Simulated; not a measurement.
## Nudged elastic band run: CH₁₀Si₂

input.yaml

```yaml
crystal:
  periodic: [false, false, false]
  atoms:
    - { symbol: Si, position_ang: [-0.883986, -0.654308, 0.122486] }
    - { symbol: Si, position_ang: [-0.452567, 1.379645, 1.237626] }
    - { symbol: H, position_ang: [-2.299916, -1.055456, 0.392146] }
    - { symbol: H, position_ang: [-0.002221, -1.718946, 0.694394] }
    - { symbol: C, position_ang: [-0.598738, -0.510443, -1.745055] }
    - { symbol: H, position_ang: [3.570207, -0.385342, 0.615533] }
    - { symbol: H, position_ang: [3.35539, -1.115264, 0.620602] }
    - { symbol: H, position_ang: [-0.710946, 1.244007, 2.702731] }
    - { symbol: H, position_ang: [-1.325813, 2.470649, 0.705867] }
    - { symbol: H, position_ang: [0.970853, 1.794836, 1.048669] }
    - { symbol: H, position_ang: [-0.81027, -1.470389, -2.243201] }
    - { symbol: H, position_ang: [0.444603, -0.234274, -1.965229] }
    - { symbol: H, position_ang: [-1.256492, 0.255183, -2.186469] }
basis:
  gaussian: { orbitals: def2-SVP }
hamiltonian:
  xc: b3lyp
neb:
  order_check: false
  images: 7
  f_tol: 0.05
  max_iterations: 60
  final_atoms:
    - { symbol: Si, position_ang: [-0.61646069, -1.79346248, -0.2225465] }
    - { symbol: Si, position_ang: [0.85292286, 2.19340548, 1.60859738] }
    - { symbol: H, position_ang: [-1.96991634, -1.55950892, 0.3643155] }
    - { symbol: H, position_ang: [-0.42839631, -3.26529332, -0.39448804] }
    - { symbol: C, position_ang: [-0.43993149, -0.90184688, -1.87617003] }
    - { symbol: H, position_ang: [2.08372729, 1.70850051, 0.92118999] }
    - { symbol: H, position_ang: [0.40463141, -1.30447552, 0.75305982] }
    - { symbol: H, position_ang: [0.66864306, 1.4539362, 2.88883511] }
    - { symbol: H, position_ang: [-0.32874688, 1.96676746, 0.72773662] }
    - { symbol: H, position_ang: [0.98364919, 3.65246262, 1.88962581] }
    - { symbol: H, position_ang: [-1.20309115, -1.24823392, -2.59173656] }
    - { symbol: H, position_ang: [0.55178024, -1.08819825, -2.31864617] }
    - { symbol: H, position_ang: [-0.55870718, 0.18584503, -1.74967294] }
  initial_path:
    images:
      - { positions_ang: [[-0.883986, -0.654308, 0.122486], [-0.452567, 1.379645, 1.237626], [-2.299916, -1.055456, 0.392146], [-0.002221, -1.718946, 0.694394], [-0.598738, -0.510443, -1.745055], [3.570207, -0.385342, 0.615533], [3.35539, -1.115264, 0.620602], [-0.710946, 1.244007, 2.702731], [-1.325813, 2.470649, 0.705867], [0.970853, 1.794836, 1.048669], [-0.81027, -1.470389, -2.243201], [0.444603, -0.234274, -1.965229], [-1.256492, 0.255183, -2.186469]] }
      - { positions_ang: [[-0.82630367, -0.69186181, 0.11971948], [-0.31789977, 1.37816638, 1.25260896], [-2.2530176, -1.04781638, 0.32373711], [-0.03718978, -1.80537558, 0.69545314], [-0.50193094, -0.55600264, -1.74332426], [3.06432407, -0.22114198, 0.67229433], [2.81285046, -0.96503937, 0.56590615], [-0.35652177, 1.17574459, 2.66776161], [-1.23023159, 2.44106538, 0.95459989], [0.96484321, 1.88042681, 0.88265956], [-0.69214669, -1.51611526, -2.23960751], [0.5350577, -0.26605132, -1.95472904], [-1.16172965, 0.19389919, -2.19697941]] }
      - { positions_ang: [[-0.76862134, -0.72941561, 0.11695297], [-0.18323253, 1.37668776, 1.26759192], [-2.2061192, -1.04017676, 0.25532822], [-0.07215855, -1.89180517, 0.69651227], [-0.40512388, -0.60156228, -1.74159353], [2.55844114, -0.05694195, 0.72905566], [2.27031093, -0.81481473, 0.51121031], [-0.00209754, 1.10748217, 2.63279222], [-1.13465017, 2.41148175, 1.20333278], [0.95883342, 1.96601761, 0.71665012], [-0.57402337, -1.56184153, -2.23601402], [0.62551241, -0.29782863, -1.94422909], [-1.0669673, 0.13261537, -2.20748982]] }
      - { positions_ang: [[-0.71093901, -0.76696942, 0.11418645], [-0.0485653, 1.37520914, 1.28257488], [-2.1592208, -1.03253715, 0.18691933], [-0.10712733, -1.97823475, 0.69757141], [-0.30831683, -0.64712192, -1.73986279], [2.05255821, 0.10725807, 0.78581699], [1.72777139, -0.6645901, 0.45651446], [0.35232669, 1.03921976, 2.59782282], [-1.03906876, 2.38189813, 1.45206566], [0.95282363, 2.05160842, 0.55064067], [-0.45590006, -1.60756779, -2.23242053], [0.71596711, -0.32960595, -1.93372913], [-0.97220495, 0.07133156, -2.21800023]] }
      - { positions_ang: [[-0.65325668, -0.80452322, 0.11141994], [0.08610193, 1.37373052, 1.29755784], [-2.1123224, -1.02489753, 0.11851044], [-0.1420961, -2.06466433, 0.69863054], [-0.21150977, -0.69268156, -1.73813206], [1.54667528, 0.27145809, 0.84257832], [1.18523185, -0.51436547, 0.40181862], [0.70675092, 0.97095735, 2.56285343], [-0.94348734, 2.3523145, 1.70079855], [0.94681384, 2.13719923, 0.38463123], [-0.33777674, -1.65329406, -2.22882704], [0.80642181, -0.36138327, -1.92322917], [-0.8774426, 0.01004775, -2.22851064]] }
      - { positions_ang: [[-0.64405768, -1.05175804, 0.02792833], [0.27780716, 1.57864926, 1.37531772], [-2.07672089, -1.15855038, 0.17996171], [-0.21367116, -2.36482158, 0.4253509], [-0.2686152, -0.74497289, -1.77264155], [1.68093829, 0.63071869, 0.86223124], [0.99008174, -0.71189298, 0.48962892], [0.69722396, 1.09170206, 2.64434885], [-0.78980223, 2.25592774, 1.45753307], [0.95602268, 2.51601508, 0.76087988], [-0.55410534, -1.55202902, -2.31955442], [0.74276142, -0.54308701, -2.02208342], [-0.79775875, 0.05399707, -2.10880121]] }
      - { positions_ang: [[-0.63485868, -1.29899285, -0.05556328], [0.46951239, 1.783568, 1.45307761], [-2.04111937, -1.29220322, 0.24141297], [-0.28524621, -2.66497883, 0.15207125], [-0.32572063, -0.79726422, -1.80715104], [1.81520129, 0.9899793, 0.88188416], [0.79493163, -0.90942049, 0.57743922], [0.68769699, 1.21244678, 2.72584427], [-0.63611711, 2.15954098, 1.21426758], [0.96523152, 2.89483092, 1.13712852], [-0.77043395, -1.45076399, -2.4102818], [0.67910103, -0.72479076, -2.12093767], [-0.71807489, 0.09794639, -1.98909179]] }
      - { positions_ang: [[-0.62565969, -1.54622766, -0.13905489], [0.66121762, 1.98848674, 1.5308375], [-2.00551786, -1.42585607, 0.30286423], [-0.35682126, -2.96513608, -0.12120839], [-0.38282606, -0.84955555, -1.84166053], [1.94946429, 1.3492399, 0.90153707], [0.59978152, -1.10694801, 0.66524952], [0.67817002, 1.33319149, 2.80733969], [-0.48243199, 2.06315422, 0.9710021], [0.97444035, 3.27364677, 1.51337717], [-0.98676255, -1.34949895, -2.50100918], [0.61544063, -0.90649451, -2.21979192], [-0.63839104, 0.14189571, -1.86938236]] }
      - { positions_ang: [[-0.61646069, -1.79346248, -0.2225465], [0.85292286, 2.19340548, 1.60859738], [-1.96991634, -1.55950892, 0.3643155], [-0.42839631, -3.26529332, -0.39448804], [-0.43993149, -0.90184688, -1.87617003], [2.08372729, 1.70850051, 0.92118999], [0.40463141, -1.30447552, 0.75305982], [0.66864306, 1.4539362, 2.88883511], [-0.32874688, 1.96676746, 0.72773662], [0.98364919, 3.65246262, 1.88962581], [-1.20309115, -1.24823392, -2.59173656], [0.55178024, -1.08819825, -2.31864617], [-0.55870718, 0.18584503, -1.74967294]] }
```

Launched with:

```bash
$ dft run input.yaml --threads 2 --pin off --max-ram 3072MiB --backend cpu --events-out ev --progress --plain --runs-dir out
```

Output, in part (warnings, iteration lines, the closing report on the highest movable image, with atoms numbered from 0):

```
NEB end point (image 0): max|allowed force component| = 2.016e-2 eV/Å (the criterion of neb.relax_end_points is 1.000e-2)
NEB end point (image 8): max|allowed force component| = 1.347e-2 eV/Å (the criterion of neb.relax_end_points is 1.000e-2)
NEB iter   1: max|band force component| = 1.076e1 eV/Å  barrier→ = 7.0197 eV  barrier← = 7.3889 eV  Δτ_max = 0.2000 Å  (204 SCF iters)
NEB iter   2: max|band force component| = 4.936e0 eV/Å  barrier→ = 4.3553 eV  barrier← = 4.7245 eV  Δτ_max = 0.2000 Å  (170 SCF iters)
NEB iter   3: max|band force component| = 1.795e0 eV/Å  barrier→ = 2.2011 eV  barrier← = 2.5703 eV  Δτ_max = 0.1973 Å  (158 SCF iters)
NEB iter   4: max|band force component| = 5.004e-1 eV/Å  barrier→ = 2.3478 eV  barrier← = 2.7170 eV  Δτ_max = 0.2000 Å  (161 SCF iters)
NEB iter   5: max|band force component| = 6.174e-1 eV/Å  barrier→ = 2.4110 eV  barrier← = 2.7802 eV  Δτ_max = 0.1024 Å  (153 SCF iters)
NEB iter   6: max|band force component| = 1.678e0 eV/Å  barrier→ = 2.3868 eV  barrier← = 2.7560 eV  CI = image 4  Δτ_max = 0.2000 Å  (152 SCF iters)
NEB iter   7: max|band force component| = 1.947e0 eV/Å  barrier→ = 2.1718 eV  barrier← = 2.5410 eV  CI = image 4  Δτ_max = 0.2000 Å  (150 SCF iters)
NEB iter   8: max|band force component| = 1.796e0 eV/Å  barrier→ = 1.7896 eV  barrier← = 2.1588 eV  CI = image 4  Δτ_max = 0.1990 Å  (150 SCF iters)
NEB iter   9: max|band force component| = 2.181e0 eV/Å  barrier→ = 2.0571 eV  barrier← = 2.4263 eV  CI = image 4  Δτ_max = 0.2000 Å  (154 SCF iters)
NEB iter  10: max|band force component| = 2.658e0 eV/Å  barrier→ = 2.8553 eV  barrier← = 3.2245 eV  CI = image 4  Δτ_max = 0.1997 Å  (156 SCF iters)
NEB iter  11: max|band force component| = 2.388e0 eV/Å  barrier→ = 3.0304 eV  barrier← = 3.3996 eV  CI = image 4  Δτ_max = 0.2000 Å  (155 SCF iters)
NEB iter  12: max|band force component| = 2.261e0 eV/Å  barrier→ = 3.5648 eV  barrier← = 3.9340 eV  CI = image 4  Δτ_max = 0.1001 Å  (153 SCF iters)
NEB iter  13: max|band force component| = 2.160e0 eV/Å  barrier→ = 3.4704 eV  barrier← = 3.8396 eV  CI = image 4  Δτ_max = 0.1968 Å  (148 SCF iters)
NEB iter  14: max|band force component| = 4.049e-1 eV/Å  barrier→ = 3.1799 eV  barrier← = 3.5491 eV  CI = image 4  Δτ_max = 0.0584 Å  (152 SCF iters)
NEB iter  15: max|band force component| = 2.116e-1 eV/Å  barrier→ = 3.1733 eV  barrier← = 3.5425 eV  CI = image 4  Δτ_max = 0.0637 Å  (147 SCF iters)
NEB iter  16: max|band force component| = 1.520e-1 eV/Å  barrier→ = 3.1659 eV  barrier← = 3.5351 eV  CI = image 4  Δτ_max = 0.1400 Å  (145 SCF iters)
NEB iter  17: max|band force component| = 1.264e-1 eV/Å  barrier→ = 3.1562 eV  barrier← = 3.5254 eV  CI = image 4  Δτ_max = 0.1584 Å  (144 SCF iters)
NEB iter  18: max|band force component| = 2.336e-1 eV/Å  barrier→ = 3.1498 eV  barrier← = 3.5190 eV  CI = image 4  Δτ_max = 0.0796 Å  (144 SCF iters)
NEB iter  19: max|band force component| = 2.673e-1 eV/Å  barrier→ = 3.1452 eV  barrier← = 3.5144 eV  CI = image 4  Δτ_max = 0.0398 Å  (145 SCF iters)
NEB iter  20: max|band force component| = 2.503e-1 eV/Å  barrier→ = 3.1408 eV  barrier← = 3.5100 eV  CI = image 4  Δτ_max = 0.0398 Å  (149 SCF iters)
NEB iter  21: max|band force component| = 1.551e-1 eV/Å  barrier→ = 3.1364 eV  barrier← = 3.5056 eV  CI = image 4  Δτ_max = 0.0398 Å  (146 SCF iters)
NEB iter  22: max|band force component| = 1.221e-1 eV/Å  barrier→ = 3.1319 eV  barrier← = 3.5011 eV  CI = image 4  Δτ_max = 0.0397 Å  (148 SCF iters)
NEB iter  23: max|band force component| = 1.073e-1 eV/Å  barrier→ = 3.1273 eV  barrier← = 3.4965 eV  CI = image 4  Δτ_max = 0.0792 Å  (148 SCF iters)
NEB iter  24: max|band force component| = 9.372e-2 eV/Å  barrier→ = 3.1180 eV  barrier← = 3.4872 eV  CI = image 4  Δτ_max = 0.0792 Å  (146 SCF iters)
NEB iter  25: max|band force component| = 1.174e-1 eV/Å  barrier→ = 3.1088 eV  barrier← = 3.4780 eV  CI = image 4  Δτ_max = 0.0398 Å  (145 SCF iters)
NEB iter  26: max|band force component| = 8.620e-2 eV/Å  barrier→ = 3.1042 eV  barrier← = 3.4734 eV  CI = image 4  Δτ_max = 0.0397 Å  (149 SCF iters)
NEB iter  27: max|band force component| = 5.160e-2 eV/Å  barrier→ = 3.0997 eV  barrier← = 3.4689 eV  CI = image 4  Δτ_max = 0.0397 Å  (151 SCF iters)
NEB iter  28: max|band force component| = 4.863e-2 eV/Å  barrier→ = 3.0953 eV  barrier← = 3.4645 eV  CI = image 4  Δτ_max = 0.0396 Å  (151 SCF iters)
NEB iter  29: max|band force component| = 8.555e-2 eV/Å  barrier→ = 3.0909 eV  barrier← = 3.4601 eV  CI = image 4  Δτ_max = 0.0794 Å  (23 SCF iters)
NEB iter  30: max|band force component| = 1.161e-1 eV/Å  barrier→ = 3.0833 eV  barrier← = 3.4525 eV  CI = image 4  Δτ_max = 0.0795 Å  (146 SCF iters)
NEB iter  31: max|band force component| = 1.079e-1 eV/Å  barrier→ = 3.0766 eV  barrier← = 3.4458 eV  CI = image 4  Δτ_max = 0.0793 Å  (147 SCF iters)
NEB iter  32: max|band force component| = 1.051e-1 eV/Å  barrier→ = 3.0721 eV  barrier← = 3.4413 eV  CI = image 4  Δτ_max = 0.0793 Å  (142 SCF iters)
NEB iter  33: max|band force component| = 1.233e-1 eV/Å  barrier→ = 3.0700 eV  barrier← = 3.4392 eV  CI = image 4  Δτ_max = 0.0789 Å  (146 SCF iters)
NEB iter  34: max|band force component| = 6.848e-2 eV/Å  barrier→ = 3.0692 eV  barrier← = 3.4385 eV  CI = image 4  Δτ_max = 0.0708 Å  (146 SCF iters)
NEB iter  35: max|band force component| = 6.275e-2 eV/Å  barrier→ = 3.0690 eV  barrier← = 3.4382 eV  CI = image 4  Δτ_max = 0.0720 Å  (138 SCF iters)
NEB iter  36: max|band force component| = 5.859e-2 eV/Å  barrier→ = 3.0687 eV  barrier← = 3.4379 eV  CI = image 4  Δτ_max = 0.0682 Å  (141 SCF iters)
NEB iter  37: max|band force component| = 4.274e-2 eV/Å  barrier→ = 3.0686 eV  barrier← = 3.4378 eV  CI = image 4  Δτ_max = 0.0000 Å  (301 SCF iters)
Total energy: -16947.04952198 eV, -622.7925828100 hartree
Atom 0 at    -0.329701    -1.050527     0.033163 Å, force     0.001176    -0.002455    -0.013584 eV/Å
Atom 1 at     0.400074     1.283911     1.146985 Å, force    -0.000697     0.011185    -0.019336 eV/Å
Atom 2 at    -1.660770    -1.142453     0.702517 Å, force    -0.004158    -0.000908     0.000881 eV/Å
Atom 3 at     0.387258    -2.357101     0.200941 Å, force     0.000329    -0.000422     0.000472 eV/Å
Atom 4 at    -0.487798    -0.606681    -1.796396 Å, force     0.005269    -0.000562     0.000800 eV/Å
Atom 5 at     1.761839     0.372239     1.744222 Å, force     0.003112    -0.001104     0.002458 eV/Å
Atom 6 at     0.994613    -0.212956     1.078379 Å, force    -0.000685    -0.002694    -0.002454 eV/Å
Atom 7 at     0.017327     1.500269     2.572987 Å, force    -0.002914     0.006182     0.013121 eV/Å
Atom 8 at    -0.904004     1.635860     0.411035 Å, force     0.006627    -0.003349     0.005348 eV/Å
Atom 9 at     1.392913     2.138561     0.426700 Å, force    -0.005578    -0.007336     0.003157 eV/Å
Atom 10 at    -1.125314    -1.343017    -2.312650 Å, force    -0.000525    -0.001458     0.004763 eV/Å
Atom 11 at     0.498097    -0.605582    -2.287279 Å, force    -0.003100     0.002387     0.002288 eV/Å
Atom 12 at    -0.944429     0.387375    -1.920504 Å, force     0.001145     0.000535     0.002087 eV/Å
Dipole moment:    -0.045153    -0.111411    -0.229632 e Å
```

It converged. The band force fell under the threshold earlier too, but the program's further tests of the path sent the band on. Neighbouring images differ by up to 2.7 eV, so the band resolves the path poorly. A vibrational analysis at the climbing image gives one clearly imaginary mode, 1656i cm⁻¹: a first-order saddle point. The orbitals stay closed-shell, which can raise the energy where a bond breaks towards radicals; this wasn't checked here.

Final band (atoms are numbered from 1 in the order of the input):

| image | path coordinate (Å) | energy (eV) | Si1–Si2 (Å) | H6–H7 (Å) | Si1–H7 (Å) |
| --- | --- | --- | --- | --- | --- |
| 0 | 0.00 | 0.00 | 2.36 | 0.76 | 4.29 |
| 1 | 1.24 | 0.00 | 2.36 | 0.76 | 3.96 |
| 2 | 2.48 | 0.02 | 2.36 | 0.76 | 3.45 |
| 3 | 3.71 | 0.40 | 2.38 | 0.76 | 2.61 |
| 4 | 4.95 | 3.07 | 2.69 | 1.17 | 1.88 |
| 5 | 6.16 | 0.48 | 3.35 | 1.76 | 1.48 |
| 6 | 7.37 | -0.28 | 4.02 | 2.34 | 1.49 |
| 7 | 8.59 | -0.36 | 4.46 | 2.94 | 1.49 |
| 8 | 9.80 | -0.37 | 4.63 | 3.45 | 1.49 |

Time of the run: 8.4 min on 2 threads of Arm Neoverse V1 (shared host), peak memory 0.21 GiB.
